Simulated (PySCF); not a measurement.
Match the calculated data to a structure.

All candidates are C3H7N.

* Valence photoelectron: vertical ionisation energy: 9.58 eV [ΔSCF PBE0/def2-SVPD]
* Couplings: largest of the computed one-bond spin–spin couplings (means over like bonds): 13C–1H +189.6, 13C–1H +160.4, 13C–1H +137.0 (×2), 13C–1H +134.0 (×3), 13C–13C +40.3, 15N–13C -6.3, 15N–13C +3.3 Hz [B3LYP/pcJ-1, spin–dipole term left out for some pairs]
* 13C NMR: chemical shifts (computed TMS as zero) by class: 157.9 (1 C), 66.5 (1 C), 19.9 (1 C) ppm [GIAO B3LYP/pcSseg-2]
* Rotational structure: rotational constants A, B, C: 24.847, 4.590, 4.457 GHz [PBE0-D3(BJ)/def2-SVP]
* 1H NMR: chemical shifts (computed TMS as zero) by class: 7.73 (1 H), 7.14 (1 H), 3.49 (2 H), 1.26 (3 H) ppm [GIAO B3LYP/pcSseg-2]
* UV, strongest line: among the 10 lowest singlet transitions: S8 at 8.60 eV (144 nm, f = 0.152) [TDDFT PBE0/def2-SVPD]
* Dipole: 1.44 D [PBE0/def2-SVPD]
* XPS: C1s 290.7, C1s 291.5, C1s 291.7, N1s 404.9 eV [ΔSCF SCAN, pcX-2 on the ionised atom, pcseg-1 elsewhere, spin-free X2C]

Gas-phase values; electronic properties from PySCF, density fitting. Levels stand in brackets. Geometry: PBE0-D3(BJ)/def2-SVP, one conformer, isolated molecule. NMR values are class means; diastereotopic atoms form classes of their own.

Problem. Which candidate is it?
A. `C=NCC`
B. `C=CCN`
C. `CN1CC1`
D. `NC1CC1`

Solution. A. It is `C=NCC`. Numbering: `[CH2:1]=[N:2][CH2:3][CH3:4]`. Its formula, C3H7N, gives 1 degree of unsaturation: 0 rings and 1 π bond in the structure found. 3 carbons fall into 3 classes; from least to most shielded: imine carbon [C1] (157.9 ppm), sp3 carbon bound to nitrogen [C3] (66.5 ppm), methyl carbon [C4] (19.9 ppm). Hydrogen classes from least to most shielded: 1 H on an imine carbon, C1 (7.73 ppm), 1 H on an imine carbon, C1 (7.14 ppm), 2 H on an sp3 carbon bound to nitrogen, C3 (3.49 ppm, a mean of values up to 1.0 ppm apart in this geometry), 3 H on a methyl carbon, C4 (1.26 ppm, a mean of values up to 1.0 ppm apart in this geometry). The couplings run between: +189.6 Hz, imine carbon [C1] and its hydrogen; +160.4 Hz, imine carbon [C1] and its hydrogen; +137.0 Hz, sp3 carbon bound to nitrogen [C3] and its hydrogen (with 1 like pair); +134.0 Hz, methyl carbon [C4] and its hydrogen (with 2 like pairs); +40.3 Hz, sp3 carbon bound to nitrogen [C3] and methyl carbon [C4]; -6.3 Hz, imine nitrogen [N2] and imine carbon [C1]; +3.3 Hz, imine nitrogen [N2] and sp3 carbon bound to nitrogen [C3]. The core levels belong to: C1s 290.7 eV, methyl carbon [C4]; C1s 291.5 eV, sp3 carbon bound to nitrogen [C3]; C1s 291.7 eV, imine carbon [C1]; N1s 404.9 eV, imine nitrogen [N2]. The first electron is taken from the HOMO, whose largest Löwdin shares are 0.59 on the imine nitrogen, 0.13 on the imine carbon, 0.11 on the sp3 carbon bound to nitrogen and 0.06 on a hydrogen on a C=N carbon. The optimised geometry has point group C1 and is an asymmetric top.

The others, at the same levels:
- `NC1CC1` fails: it has 2 carbon classes against 3; its computed 13C shifts are 29.1 (1 C), 11.2 (2 C) ppm, core binding energies are C1s 290.6 (×2), C1s 291.4, N1s 405.1 eV and 1H shifts are 2.17 (1 H), 0.54 (2 H), 0.32 (2 H), -0.01 (2 H) ppm.
- `C=CCN` fails: its computed core binding energies are C1s 290.2, C1s 290.5, C1s 291.6, N1s 405.0 eV, vertical ionisation energy is 9.24 eV (against 9.58 eV) and strongest line among the 10 lowest singlet transitions is S3 at 7.28 eV (170 nm, f = 0.165) (against S8 at 8.60 eV).
- `CN1CC1` fails: its computed core binding energies are C1s 291.3 (×2), C1s 291.5, N1s 404.9 eV, rotational constant A is 16.789 GHz (against 24.847 GHz) and smallest rotational constant is 6.144 GHz (against 4.457 GHz).

Each candidate is one conformer, not necessarily the lowest. Dipoles, sizes and rotational constants follow the conformer. The torsions of the flexible species, by atom-mapped SMILES:
- `[CH2:1]=[N:2][CH2:3][CH3:4]`: C1–N2–C3–C4 -122°
- `[NH2:1][CH:2]1[CH2:3][CH2:4]1`: H–N1–C2–C3 26°, H–N1–C2–C3 144°
- `[CH2:1]=[CH:2][CH2:3][NH2:4]`: C1–C2–C3–N4 128°, H–N4–C3–C2 -68°, H–N4–C3–C2 174°

Run times: 11 timed runs behind this (inputs of 11 atoms) took 6.5 to 44 s of wall time each (median 19 s), on one thread of Arm Neoverse V1 (where recorded). Among them: PBE0-D3(BJ)/def2-SVP geometry optimisation (2 runs), 6.5 to 9.1 s each; B3LYP/pcJ-1 indirect spin-spin coupling, 13 s; B3LYP/pcSseg-2 NMR shielding (2 runs), 19 s each; TDDFT PBE0/def2-SVPD (2 runs), 20 to 44 s each. Each time covers all that its run computed. Some hosts were shared with other jobs, which can slow a run.
